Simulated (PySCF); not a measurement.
# C2H3···H2NO: magnetic exchange

Aim: compute the magnetic exchange of C2H3···H2NO.

Computed with PySCF 2.14.0 and routines of our own; the level stands in each step. Atoms count from 0.

## Step 1: The system as given

9 atoms, charge 0, high-spin multiplicity 3; geometry from: GFN2-xTB fragments, placed rigidly.

The system (radical pair): C2H3···H2NO. The radical centres are 3.82 Å apart, tilted by 45 degrees; the spin sites are atoms 0, 1, 2, 3, 4 (1 unpaired) and atoms 5, 6, 7, 8 (1 unpaired).

## Step 2: Magnetic exchange: CASSCF and SC-NEVPT2/def2-SVP (2,2)

Job settings and geometry (Å):

```
{"job": {"kind": "cas", "basis": "def2-SVP", "active": "magnetic", "zfs": true}, "charge": 0, "high_spin_multiplicity": 3, "spin_sites": [[[0, 1, 2, 3, 4], 1], [[5, 6, 7, 8], 1]]}
C     -0.442300     0.199300    -1.749700
C      0.798800    -0.144600    -1.749600
H     -1.405400    -0.255400    -1.749700
H      1.152200    -1.180300    -1.749700
H      1.598200     0.584000    -1.749700
N     -0.442300     0.199300     2.072300
O     -1.257200     0.199500     3.055900
H     -0.001300    -0.678800     1.810300
H     -0.000900     1.077000     1.809900
```

With the program's defaults for keys left out, this is: CASSCF and SC-NEVPT2/def2-SVP spin states, gas phase.

Started as:

```
OMP_NUM_THREADS=1 python exch_run.py task.json out
```

One launch serves the whole session: the jobs run in the order shown.

The log of the run:

```text
start orbitals: natural orbitals of the high-spin HF determinant (converged)
active space: 2 electrons in 2 orbitals, 15 closed; orbitals optimised for multiplicities 3 1
macro   0  E = -207.6105756814  dE =  0.000e+00  |g| = 5.117e-02
macro   1  E = -207.6109711187  dE = -3.954e-04  |g| = 1.891e-02
macro   2  E = -207.6110381410  dE = -6.702e-05  |g| = 6.961e-03
macro   3  E = -207.6110535326  dE = -1.539e-05  |g| = 6.076e-03
macro   4  E = -207.6110666750  dE = -1.314e-05  |g| = 3.112e-03
macro   5  E = -207.6110689465  dE = -2.271e-06  |g| = 1.710e-03
macro   6  E = -207.6110693751  dE = -4.286e-07  |g| = 4.336e-04
macro   7  E = -207.6110694067  dE = -3.160e-08  |g| = 1.493e-04
CASSCF converged, mean energy = -207.6110694067
2S+1 = 3  root 0  E(CAS) = -207.61106828  E(NEVPT2) = -208.19572851  occupations 1.000 1.000
2S+1 = 1  root 0  E(CAS) = -207.61107053  E(NEVPT2) = -208.19574244  occupations 1.012 0.988
2S+1 = 1  root 1  E(CAS) = -207.13078985  E(NEVPT2) = -208.03280626  occupations 2.000 0.000
2S+1 = 1  root 2  E(CAS) = -207.11046985  E(NEVPT2) = -207.92822352  occupations 2.000 0.000
D(spin-spin) = -0.0277 cm-1, E/D = 0.004
D(spin-orbit) = 0.0000 cm-1, D(total) = -0.0277 cm-1, E/D = 0.004
```

It took 2.4 s on 1 thread of Arm Neoverse V1, shared host; peak memory 0.23 GiB.

In short:

| quantity | value |
| --- | --- |
| J (CASSCF) | 0 cm⁻¹ |
| J (NEVPT2) | -2 cm⁻¹ |
| low less high spin (NEVPT2) | 0.0 kcal/mol |
| diradical index y0 | 0.99 |
| zero-field D | -0.028 cm⁻¹ |

Mulliken spin populations of the high-spin state:

| atom | value (e) |
| --- | --- |
| C0 | 0.94 |
| C1 | 0.00 |
| H2 | 0.02 |
| H3 | 0.03 |
| H4 | 0.01 |
| N5 | 0.23 |
| O6 | 0.76 |
| H7 | 0.00 |
| H8 | 0.00 |

## Step 3: Magnetic exchange: HF/def2-SVP

The job, as its differences from that of step 2:

```diff
@@ -1,2 +1,2 @@
-{"job": {"kind": "cas", "basis": "def2-SVP", "active": "magnetic", "zfs": true}, "charge": 0, "high_spin_multiplicity": 3, "spin_sites": [[[0, 1, 2, 3, 4], 1], [[5, 6, 7, 8], 1]]}
+{"job": {"kind": "bs", "xc": "HF", "basis": "def2-SVP", "rks": true}, "charge": 0, "high_spin_multiplicity": 3, "spin_sites": [[[0, 1, 2, 3, 4], 1], [[5, 6, 7, 8], 1]]}
 C     -0.442300     0.199300    -1.749700
```

Method: HF/def2-SVP high-spin, broken-symmetry and restricted single points, gas phase.

The log of the run:

```text
high-spin state, multiplicity 3
final grid: 71480 points
cycle   1  E = -207.4531385875  dE =  2.980e-01  |g| = 5.334e-01  |ddm| = 2.070e+00
cycle   2  E = -207.5493873964  dE = -9.625e-02  |g| = 4.034e-01  |ddm| = 6.696e-01
cycle   3  E = -207.6085516052  dE = -5.916e-02  |g| = 6.597e-02  |ddm| = 2.732e-01
cycle   4  E = -207.6159738650  dE = -7.422e-03  |g| = 3.815e-02  |ddm| = 1.124e-01
cycle   5  E = -207.6193075193  dE = -3.334e-03  |g| = 2.776e-02  |ddm| = 6.996e-02
cycle   6  E = -207.6220798026  dE = -2.772e-03  |g| = 1.922e-02  |ddm| = 7.676e-02
cycle   7  E = -207.6239899775  dE = -1.910e-03  |g| = 1.108e-02  |ddm| = 8.329e-02
cycle   8  E = -207.6247051937  dE = -7.152e-04  |g| = 7.699e-03  |ddm| = 5.018e-02
cycle   9  E = -207.6250601182  dE = -3.549e-04  |g| = 5.779e-03  |ddm| = 3.379e-02
cycle  10  E = -207.6253205484  dE = -2.604e-04  |g| = 3.778e-03  |ddm| = 3.530e-02
cycle  11  E = -207.6254226234  dE = -1.021e-04  |g| = 2.071e-03  |ddm| = 2.399e-02
cycle  12  E = -207.6254502364  dE = -2.761e-05  |g| = 9.889e-04  |ddm| = 1.643e-02
cycle  13  E = -207.6254521416  dE = -1.905e-06  |g| = 4.987e-04  |ddm| = 3.558e-03
cycle  14  E = -207.6254529626  dE = -8.211e-07  |g| = 1.670e-04  |ddm| = 2.937e-03
cycle  15  E = -207.6254530042  dE = -4.153e-08  |g| = 8.017e-05  |ddm| = 4.768e-04
cycle  16  E = -207.6254530157  dE = -1.151e-08  |g| = 3.268e-05  |ddm| = 1.975e-04
cycle  17  E = -207.6254530184  dE = -2.700e-09  |g| = 1.728e-05  |ddm| = 1.180e-04
converged SCF energy = -207.6254530184

broken-symmetry state, M_S = 0, start: spins of the second site flipped
final grid: 71480 points
cycle   1  E = -207.6197882052  dE = -9.221e-03  |g| = 4.006e-02  |ddm| = 1.047e-01
cycle   2  E = -207.6212746266  dE = -1.486e-03  |g| = 2.058e-02  |ddm| = 4.248e-02
cycle   3  E = -207.6222419989  dE = -9.674e-04  |g| = 1.369e-02  |ddm| = 4.094e-02
cycle   4  E = -207.6229610073  dE = -7.190e-04  |g| = 1.191e-02  |ddm| = 3.428e-02
cycle   5  E = -207.6238086721  dE = -8.477e-04  |g| = 1.012e-02  |ddm| = 4.519e-02
cycle   6  E = -207.6251390948  dE = -1.330e-03  |g| = 5.974e-03  |ddm| = 9.893e-02
cycle   7  E = -207.6254811716  dE = -3.421e-04  |g| = 2.260e-03  |ddm| = 7.612e-02
cycle   8  E = -207.6254462453  dE =  3.493e-05  |g| = 2.137e-03  |ddm| = 2.875e-02
cycle   9  E = -207.6254872690  dE = -4.102e-05  |g| = 5.796e-04  |ddm| = 1.997e-02
cycle  10  E = -207.6254891463  dE = -1.877e-06  |g| = 2.226e-04  |ddm| = 3.725e-03
cycle  11  E = -207.6254893411  dE = -1.948e-07  |g| = 1.056e-04  |ddm| = 1.288e-03
cycle  12  E = -207.6254893625  dE = -2.138e-08  |g| = 6.687e-05  |ddm| = 5.131e-04
cycle  13  E = -207.6254893800  dE = -1.753e-08  |g| = 2.812e-05  |ddm| = 5.772e-04
cycle  14  E = -207.6254893844  dE = -4.415e-09  |g| = 6.381e-06  |ddm| = 2.279e-04
converged SCF energy = -207.6254893844

<S^2> high spin = 2.1845, broken symmetry = 1.1850
E(HS) - E(BS) = 7.98 cm-1
J_noodleman = -7.98 cm-1
J_unprojected = -3.99 cm-1
J_yamaguchi = -7.99 cm-1

restricted closed-shell singlet
final grid: 71480 points
cycle   1  E = -202.6795948174  dE =  4.435e+00  |g| = 2.840e+00  |ddm| = 3.809e+00
cycle   2  E = -170.5287498489  dE =  3.215e+01  |g| = 6.420e+00  |ddm| = 1.132e+01
cycle   3  E = -206.4108955033  dE = -3.588e+01  |g| = 1.911e+00  |ddm| = 1.040e+01
cycle   4  E = -207.0480734767  dE = -6.372e-01  |g| = 9.375e-01  |ddm| = 1.066e+00
cycle   5  E = -207.1741286689  dE = -1.261e-01  |g| = 6.506e-01  |ddm| = 4.703e-01
cycle   6  E = -207.0249160201  dE =  1.492e-01  |g| = 1.046e+00  |ddm| = 2.464e+00
cycle   7  E = -207.0818385874  dE = -5.692e-02  |g| = 9.518e-01  |ddm| = 1.514e-01
cycle   8  E = -207.1355622710  dE = -5.372e-02  |g| = 8.562e-01  |ddm| = 1.568e-01
cycle   9  E = -207.1871514224  dE = -5.159e-02  |g| = 7.797e-01  |ddm| = 2.321e-01
cycle  10  E = -207.2435845090  dE = -5.643e-02  |g| = 6.178e-01  |ddm| = 2.457e-01
cycle  11  E = -207.2998612441  dE = -5.628e-02  |g| = 5.946e-01  |ddm| = 1.706e+00
cycle  12  E = -207.3838982753  dE = -8.404e-02  |g| = 2.781e-01  |ddm| = 4.245e-01
cycle  13  E = -207.4018984080  dE = -1.800e-02  |g| = 1.063e-01  |ddm| = 1.926e-01
cycle  14  E = -207.4049449964  dE = -3.047e-03  |g| = 7.622e-03  |ddm| = 1.247e-01
cycle  15  E = -207.4048873627  dE =  5.763e-05  |g| = 1.713e-02  |ddm| = 1.504e-02
cycle  16  E = -207.4049634659  dE = -7.610e-05  |g| = 4.484e-03  |ddm| = 1.428e-02
cycle  17  E = -207.4049689418  dE = -5.476e-06  |g| = 3.148e-04  |ddm| = 5.054e-03
cycle  18  E = -207.4049690590  dE = -1.172e-07  |g| = 2.499e-04  |ddm| = 1.050e-03
cycle  19  E = -207.4049691267  dE = -6.765e-08  |g| = 7.427e-05  |ddm| = 8.556e-04
cycle  20  E = -207.4049691432  dE = -1.656e-08  |g| = 3.666e-05  |ddm| = 4.844e-04
cycle  21  E = -207.4049691460  dE = -2.793e-09  |g| = 2.384e-05  |ddm| = 2.525e-04
converged SCF energy = -207.4049691460
```

Run time: 1.4 s. Hardware: 1 thread of Arm Neoverse V1, shared host; peak memory 0.23 GiB.

The high-spin determinant is itself spin-contaminated (⟨S²⟩ 2.18 against 2.00), which the projection doesn't allow for.

Key values:

| quantity | value |
| --- | --- |
| J (Yamaguchi) | -8 cm⁻¹ |
| low less high spin, projected | 0.0 kcal/mol |
| closed shell less high spin (no spin gap: the broken-symmetry state lies far lower) | 138.4 kcal/mol |

## Step 4: Magnetic exchange: TPSSh/def2-SVP

The job, as its differences from that of step 3:

```diff
@@ -1,2 +1,2 @@
-{"job": {"kind": "bs", "xc": "HF", "basis": "def2-SVP", "rks": true}, "charge": 0, "high_spin_multiplicity": 3, "spin_sites": [[[0, 1, 2, 3, 4], 1], [[5, 6, 7, 8], 1]]}
+{"job": {"kind": "bs", "xc": "TPSSh", "grid": 2, "basis": "def2-SVP", "rks": true}, "charge": 0, "high_spin_multiplicity": 3, "spin_sites": [[[0, 1, 2, 3, 4], 1], [[5, 6, 7, 8], 1]]}
 C     -0.442300     0.199300    -1.749700
```

Level: TPSSh/def2-SVP high-spin, broken-symmetry and restricted single points, gas phase.

The log of the run:

```text
high-spin state, multiplicity 3
final grid: 71480 points
cycle   1  E = -208.8387365369  dE = -2.086e-02  |g| = 7.178e-02  |ddm| = 2.900e-01
cycle   2  E = -208.8392634640  dE = -5.269e-04  |g| = 8.580e-02  |ddm| = 1.488e-01
cycle   3  E = -208.8424400659  dE = -3.177e-03  |g| = 2.997e-02  |ddm| = 8.153e-02
cycle   4  E = -208.8429149957  dE = -4.749e-04  |g| = 1.003e-02  |ddm| = 2.429e-02
cycle   5  E = -208.8432587257  dE = -3.437e-04  |g| = 3.506e-03  |ddm| = 3.991e-02
cycle   6  E = -208.8432978597  dE = -3.913e-05  |g| = 2.181e-03  |ddm| = 1.372e-02
cycle   7  E = -208.8433043131  dE = -6.453e-06  |g| = 9.092e-04  |ddm| = 5.650e-03
cycle   8  E = -208.8433049250  dE = -6.119e-07  |g| = 5.237e-04  |ddm| = 1.801e-03
cycle   9  E = -208.8433050780  dE = -1.530e-07  |g| = 1.778e-04  |ddm| = 6.268e-04
cycle  10  E = -208.8433050981  dE = -2.016e-08  |g| = 2.435e-05  |ddm| = 2.204e-04
cycle  11  E = -208.8433050987  dE = -5.836e-10  |g| = 9.505e-06  |ddm| = 5.068e-05
converged SCF energy = -208.8433050987

broken-symmetry state, M_S = 0, start: spins of the second site flipped
final grid: 71480 points
cycle   1  E = -208.8428993316  dE = -3.365e-03  |g| = 1.287e-02  |ddm| = 8.161e-02
cycle   2  E = -208.8431782948  dE = -2.790e-04  |g| = 6.977e-03  |ddm| = 2.586e-02
cycle   3  E = -208.8432386814  dE = -6.039e-05  |g| = 9.432e-03  |ddm| = 1.812e-02
cycle   4  E = -208.8433106658  dE = -7.198e-05  |g| = 2.251e-03  |ddm| = 1.126e-02
cycle   5  E = -208.8433284759  dE = -1.781e-05  |g| = 1.694e-03  |ddm| = 9.044e-03
cycle   6  E = -208.8433319857  dE = -3.510e-06  |g| = 8.591e-04  |ddm| = 4.107e-03
cycle   7  E = -208.8433324849  dE = -4.991e-07  |g| = 2.916e-04  |ddm| = 1.234e-03
cycle   8  E = -208.8433325708  dE = -8.596e-08  |g| = 8.396e-05  |ddm| = 5.970e-04
cycle   9  E = -208.8433325790  dE = -8.133e-09  |g| = 1.798e-05  |ddm| = 2.029e-04
converged SCF energy = -208.8433325790

<S^2> high spin = 2.0181, broken symmetry = 1.0181
E(HS) - E(BS) = 6.03 cm-1
J_noodleman = -6.03 cm-1
J_unprojected = -3.02 cm-1
J_yamaguchi = -6.03 cm-1

restricted closed-shell singlet
final grid: 71480 points
cycle   1  E = -203.2180384200  dE =  5.228e+00  |g| = 3.422e+00  |ddm| = 7.734e+00
cycle   2  E = -142.9479015118  dE =  6.027e+01  |g| = 6.909e+00  |ddm| = 2.398e+01
cycle   3  E = -207.6154688658  dE = -6.467e+01  |g| = 1.990e+00  |ddm| = 2.270e+01
cycle   4  E = -207.8325780973  dE = -2.171e-01  |g| = 1.642e+00  |ddm| = 3.125e+00
cycle   5  E = -208.3334498791  dE = -5.009e-01  |g| = 9.798e-01  |ddm| = 2.638e+00
cycle   6  E = -208.4105509335  dE = -7.710e-02  |g| = 9.036e-01  |ddm| = 7.256e-01
cycle   7  E = -208.3024697276  dE =  1.081e-01  |g| = 8.580e-01  |ddm| = 2.426e+00
cycle   8  E = -208.3618188522  dE = -5.935e-02  |g| = 7.549e-01  |ddm| = 2.548e-01
cycle   9  E = -208.4815468391  dE = -1.197e-01  |g| = 6.598e-01  |ddm| = 2.387e+00
cycle  10  E = -208.3469378228  dE =  1.346e-01  |g| = 7.917e-01  |ddm| = 2.386e+00
cycle  11  E = -208.3456043387  dE =  1.333e-03  |g| = 7.930e-01  |ddm| = 1.039e-02
cycle  12  E = -208.5278876620  dE = -1.823e-01  |g| = 6.087e-01  |ddm| = 2.344e+00
cycle  13  E = -208.3597021163  dE =  1.682e-01  |g| = 7.663e-01  |ddm| = 2.333e+00
cycle  14  E = -208.4976962053  dE = -1.380e-01  |g| = 6.460e-01  |ddm| = 2.365e+00
cycle  15  E = -208.4983116253  dE = -6.154e-04  |g| = 6.387e-01  |ddm| = 2.656e-02
cycle  16  E = -208.4911377560  dE =  7.174e-03  |g| = 6.477e-01  |ddm| = 5.119e-02
cycle  17  E = -208.5726005726  dE = -8.146e-02  |g| = 5.706e-01  |ddm| = 4.140e-01
cycle  18  E = -208.4895986115  dE =  8.300e-02  |g| = 6.760e-01  |ddm| = 3.407e-01
cycle  19  E = -208.3400515249  dE =  1.495e-01  |g| = 8.085e-01  |ddm| = 2.355e+00
cycle  20  E = -208.3103172572  dE =  2.973e-02  |g| = 8.645e-01  |ddm| = 1.006e-01
cycle  21  E = -208.4033052197  dE = -9.299e-02  |g| = 8.489e-01  |ddm| = 2.382e+00
cycle  22  E = -208.5270519640  dE = -1.237e-01  |g| = 6.524e-01  |ddm| = 4.490e-01
cycle  23  E = -208.5383451309  dE = -1.129e-02  |g| = 6.331e-01  |ddm| = 7.558e-02
cycle  24  E = -208.5975802883  dE = -5.924e-02  |g| = 6.108e-01  |ddm| = 2.808e-01
cycle  25  E = -208.4417151595  dE =  1.559e-01  |g| = 7.721e-01  |ddm| = 6.633e-01
cycle  26  E = -208.4575834720  dE = -1.587e-02  |g| = 7.293e-01  |ddm| = 1.040e-01
cycle  27  E = -208.4801732795  dE = -2.259e-02  |g| = 6.956e-01  |ddm| = 1.280e-01
cycle  28  E = -208.2359723431  dE =  2.442e-01  |g| = 1.003e+00  |ddm| = 2.384e+00
cycle  29  E = -208.2097011742  dE =  2.627e-02  |g| = 1.046e+00  |ddm| = 7.201e-02
cycle  30  E = -208.4156834818  dE = -2.060e-01  |g| = 8.164e-01  |ddm| = 2.420e+00
cycle  31  E = -208.3524390273  dE =  6.324e-02  |g| = 9.444e-01  |ddm| = 1.808e-01
cycle  32  E = -208.4701512665  dE = -1.177e-01  |g| = 7.005e-01  |ddm| = 3.658e-01
cycle  33  E = -208.1867053349  dE =  2.834e-01  |g| = 1.082e+00  |ddm| = 2.411e+00
cycle  34  E = -208.1706951530  dE =  1.601e-02  |g| = 1.093e+00  |ddm| = 7.414e-02
cycle  35  E = -208.2390569713  dE = -6.836e-02  |g| = 9.908e-01  |ddm| = 2.290e-01
SCF not converged, last energy = -208.2390569713
restart with level shift 0.3
final grid: 71480 points
cycle   1  E = -207.6518712691  dE =  7.937e-01  |g| = 1.797e+00  |ddm| = 2.513e+00
cycle   2  E = -194.5178169971  dE =  1.313e+01  |g| = 4.420e+00  |ddm| = 9.911e+00
cycle   3  E = -208.1758867113  dE = -1.366e+01  |g| = 1.253e+00  |ddm| = 9.415e+00
cycle   4  E = -208.3893837610  dE = -2.135e-01  |g| = 9.172e-01  |ddm| = 8.784e-01
cycle   5  E = -208.4985296938  dE = -1.091e-01  |g| = 6.132e-01  |ddm| = 3.076e-01
cycle   6  E = -208.5873308277  dE = -8.880e-02  |g| = 4.182e-01  |ddm| = 4.512e-01
cycle   7  E = -208.7343491525  dE = -1.470e-01  |g| = 4.459e-01  |ddm| = 1.353e+00
cycle   8  E = -208.5147391918  dE =  2.196e-01  |g| = 9.137e-01  |ddm| = 7.650e-01
cycle   9  E = -208.3504966283  dE =  1.642e-01  |g| = 1.024e+00  |ddm| = 4.541e-01
cycle  10  E = -208.2908242028  dE =  5.967e-02  |g| = 1.015e+00  |ddm| = 2.570e-01
...
cycle  60  E = -208.7830084339  dE = -1.263e-06  |g| = 1.150e-02  |ddm| = 2.257e-04
cycle  61  E = -208.7830095508  dE = -1.117e-06  |g| = 1.138e-02  |ddm| = 2.024e-04
cycle  62  E = -208.7830101661  dE = -6.154e-07  |g| = 1.131e-02  |ddm| = 1.387e-04
cycle  63  E = -208.7830176414  dE = -7.475e-06  |g| = 1.051e-02  |ddm| = 1.849e-03
cycle  64  E = -208.7830245401  dE = -6.899e-06  |g| = 9.432e-03  |ddm| = 1.551e-03
cycle  65  E = -208.7830265705  dE = -2.030e-06  |g| = 9.150e-03  |ddm| = 9.275e-04
cycle  66  E = -208.7830280605  dE = -1.490e-06  |g| = 8.939e-03  |ddm| = 5.211e-04
cycle  67  E = -208.7830308850  dE = -2.825e-06  |g| = 8.491e-03  |ddm| = 6.415e-04
cycle  68  E = -208.7830355737  dE = -4.689e-06  |g| = 7.709e-03  |ddm| = 9.415e-04
cycle  69  E = -208.7830403799  dE = -4.806e-06  |g| = 6.826e-03  |ddm| = 1.049e-03
cycle  70  E = -208.7830444122  dE = -4.032e-06  |g| = 6.004e-03  |ddm| = 1.016e-03
SCF not converged, last energy = -208.7830444122
```

It took 48 s on 1 thread of Arm Neoverse V1, shared host; peak memory 0.37 GiB.

The closed-shell SCF did not converge, so its energy is left aside; the high-spin and broken-symmetry states did.

In short:

| quantity | value |
| --- | --- |
| J (Yamaguchi) | -6 cm⁻¹ |
| low less high spin, projected | 0.0 kcal/mol |

## Step 5: Magnetic exchange: CASSCF and SC-NEVPT2/def2-SVP (4,4)

The job, as its differences from that of step 4:

```diff
@@ -1,2 +1,2 @@
-{"job": {"kind": "bs", "xc": "TPSSh", "grid": 2, "basis": "def2-SVP", "rks": true}, "charge": 0, "high_spin_multiplicity": 3, "spin_sites": [[[0, 1, 2, 3, 4], 1], [[5, 6, 7, 8], 1]]}
+{"job": {"kind": "cas", "basis": "def2-SVP", "active": "natural", "max": 6, "thr": 0.008, "zfs": false}, "charge": 0, "high_spin_multiplicity": 3, "spin_sites": [[[0, 1, 2, 3, 4], 1], [[5, 6, 7, 8], 1]]}
 C     -0.442300     0.199300    -1.749700
```

Method: CASSCF and SC-NEVPT2/def2-SVP spin states, gas phase.

The log of the run:

```text
start orbitals: natural orbitals of the high-spin HF determinant (converged)
active space: 4 electrons in 4 orbitals, 14 closed; orbitals optimised for multiplicities 3 1
macro   0  E = -207.6384802772  dE =  0.000e+00  |g| = 5.515e-02
macro   1  E = -207.6396412395  dE = -1.161e-03  |g| = 2.306e-02
macro   2  E = -207.6398396203  dE = -1.984e-04  |g| = 8.421e-03
macro   3  E = -207.6398577800  dE = -1.816e-05  |g| = 7.000e-03
macro   4  E = -207.6398696100  dE = -1.183e-05  |g| = 3.649e-03
macro   5  E = -207.6398745092  dE = -4.899e-06  |g| = 2.374e-03
macro   6  E = -207.6398756879  dE = -1.179e-06  |g| = 8.268e-04
macro   7  E = -207.6398758093  dE = -1.214e-07  |g| = 2.160e-04
macro   8  E = -207.6398758188  dE = -9.527e-09  |g| = 8.396e-05
CASSCF converged, mean energy = -207.6398758188
2S+1 = 3  root 0  E(CAS) = -207.63986606  E(NEVPT2) = -208.20115067  occupations 1.912 1.000 1.000 0.088
2S+1 = 1  root 0  E(CAS) = -207.63988558  E(NEVPT2) = -208.20117511  occupations 1.912 1.012 0.988 0.088
```

Wall time 0.5 s (1 thread of Arm Neoverse V1, shared host); peak memory 0.37 GiB.

From this job:

| quantity | value |
| --- | --- |
| J (CASSCF) | -2 cm⁻¹ |
| J (NEVPT2) | -3 cm⁻¹ |
| low less high spin (NEVPT2) | 0.0 kcal/mol |
| diradical index y0 | 0.99 |

## Step 6: Magnetic exchange: CASSCF and SC-NEVPT2/def2-SVP, X2C (4,4)

Job settings and geometry (Å):

```
{"job": {"kind": "cas", "basis": "def2-SVP", "active": "natural", "zfs": true, "conv": 5e-05, "x2c": true, "max": 4, "thr": 0.05}, "charge": 0, "high_spin_multiplicity": 3, "spin_sites": [[[0, 1, 2, 3, 4], 1], [[5, 6, 7, 8], 1]]}
C     -0.442300     0.199300    -1.749700
C      0.798800    -0.144600    -1.749600
H     -1.405400    -0.255400    -1.749700
H      1.152200    -1.180300    -1.749700
H      1.598200     0.584000    -1.749700
N     -0.442300     0.199300     2.072300
O     -1.257200     0.199500     3.055900
H     -0.001300    -0.678800     1.810300
H     -0.000900     1.077000     1.809900
```

Level: CASSCF and SC-NEVPT2/def2-SVP spin states, scalar X2C, gas phase.

The log of the run:

```text
start orbitals: natural orbitals of the high-spin HF determinant (converged)
active space: 4 electrons in 4 orbitals, 14 closed; orbitals optimised for multiplicities 3 1
macro   0  E = -207.7421330784  dE =  0.000e+00  |g| = 5.514e-02
macro   1  E = -207.7432939366  dE = -1.161e-03  |g| = 2.306e-02
macro   2  E = -207.7434924927  dE = -1.986e-04  |g| = 8.430e-03
macro   3  E = -207.7435107153  dE = -1.822e-05  |g| = 7.012e-03
macro   4  E = -207.7435225929  dE = -1.188e-05  |g| = 3.655e-03
macro   5  E = -207.7435275073  dE = -4.914e-06  |g| = 2.375e-03
macro   6  E = -207.7435286867  dE = -1.179e-06  |g| = 8.273e-04
macro   7  E = -207.7435288081  dE = -1.214e-07  |g| = 2.161e-04
macro   8  E = -207.7435288176  dE = -9.514e-09  |g| = 8.389e-05
macro   9  E = -207.7435288190  dE = -1.325e-09  |g| = 2.904e-05
CASSCF converged, mean energy = -207.7435288190
2S+1 = 3  root 0  E(CAS) = -207.74351911  E(NEVPT2) = -208.30494794  occupations 1.912 1.000 1.000 0.088
2S+1 = 3  root 1  E(CAS) = -207.58903084  E(NEVPT2) = -208.16471586  occupations 1.853 1.046 1.000 0.101
2S+1 = 1  root 0  E(CAS) = -207.74353853  E(NEVPT2) = -208.30497228  occupations 1.912 1.012 0.988 0.088
2S+1 = 1  root 1  E(CAS) = -207.58909822  E(NEVPT2) = -208.16486603  occupations 1.854 1.064 0.982 0.101
2S+1 = 1  root 2  E(CAS) = -207.49250355  E(NEVPT2) = -208.07085852  occupations 1.055 1.011 0.991 0.943
D(spin-spin) = -0.0288 cm-1, E/D = 0.002
D(spin-orbit) = -0.0000 cm-1, D(total) = -0.0288 cm-1, E/D = 0.001
```

Wall time 1.9 s (1 thread of Arm Neoverse V1, shared host); peak memory 0.37 GiB.

In short:

| quantity | value |
| --- | --- |
| J (CASSCF) | -2 cm⁻¹ |
| J (NEVPT2) | -3 cm⁻¹ |
| low less high spin (NEVPT2) | 0.0 kcal/mol |
| diradical index y0 | 0.99 |
| zero-field D | -0.029 cm⁻¹ |

[end of part 1 of 2]
